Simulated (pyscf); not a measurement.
Optimised with ωB97X-D3(BJ)/def2-SVP in PySCF.

Question: For the elementary gas-phase step `[NH2][AlH2]` + `[CH3]` [doublet] → `[NH][AlH2]` [doublet] + `[CH4]` (doublet surface; H–N broken, C–H formed), what barrier and reaction energy does ωB97M-D3(BJ)/def2-TZVP give, measured from the separated reactants?

Answer: ΔE‡ = 80.2 kJ/mol, ΔE = +36.7 kJ/mol. Zero-point energy shifts the barrier by -3.7 kJ/mol. It is a hydrogen abstraction, with an imaginary mode of 1512i cm⁻¹. The same reactants have a lower exit, to [H₂N–AlH]• + CH₄ (barrier +31.4 kJ/mol at ωB97M-D3(BJ)/def2-TZVP, against +80.2 kJ/mol here). [HN–AlH₂]• lies 125.5 kJ/mol over its isomer [H₂N–AlH]• (electronic energy, ωB97M-D3(BJ)/def2-TZVP). One saddle was located; it need not be the lowest between these sides. The angle at the transferred H is 180°.
